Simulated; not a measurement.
in.yaml

```yaml
crystal:
  periodic: [false, false, false]
  atoms:
    - {symbol: C, position_ang: [0.000000, 0.000000, 1.029994]}
    - {symbol: C, position_ang: [0.000000, 0.000000, -3.126006]}
    - {symbol: H, position_ang: [0.000000, 0.000000, 2.096011]}
basis:
  gaussian: {orbitals: 6-31G, occupation: {up: {"A1": 5, "B1": 1, "B2": 1}, down: {"A1": 4, "B1": 1, "B2": 1}}}
magnetization: {spin_polarized: false, initial_magnetization: 1}
correlation: {method: fci, electrons: outside_noble_gas}
```

```sh
$ dft run in.yaml --threads 1 --pin off --events-out ev --progress --plain --max-ram 2393MiB
```

Output:

```
432 factors; integrals over basis functions are off by at most 7.4e-8 eV
mean field evaluation 1: about -2021.7786 eV, gradient 4.5e1 eV
mean field evaluation 2: about -2038.5478 eV, gradient 3.8e1 eV
mean field evaluation 4: about -2052.4836 eV, gradient 5.4e0 eV
mean field evaluation 8: about -2060.2948 eV, gradient 6.0e-2 eV
mean field -2060.29478681 eV, -75.7144368974 hartree, gradient 2.2e-6 eV, S^2 0.750000; 0 other end points of the search recorded, 0 dependent functions left out
mean field evaluation 16: about -1954.2151 eV, gradient 7.7e1 eV
mean field evaluation 32: about -2063.7560 eV, gradient 4.2e-1 eV
mean field evaluation 64: about -2065.3772 eV, gradient 6.3e-3 eV
unrestricted determinant -2065.37723001 eV, -75.9012132400 hartree, S^2 2.0832
2 core orbitals not correlated: weight in the atoms' cores, before any rotation towards them, 1.000 or more for the frozen orbitals, at most 0.000 for the correlated occupied ones
reference -2060.29478681 eV, -75.7144368974 hartree; 5, 4 occupied and 13, 14 virtual orbitals, 432 factors
state -2068.84598947 eV, -76.0286877989 hartree
Total energy: -2068.84598947 eV, -76.0286877989 hartree
```

Ran on 1 thread of Arm Neoverse V1, shared host: 1.8 min wall, 1.6 GiB peak host memory.
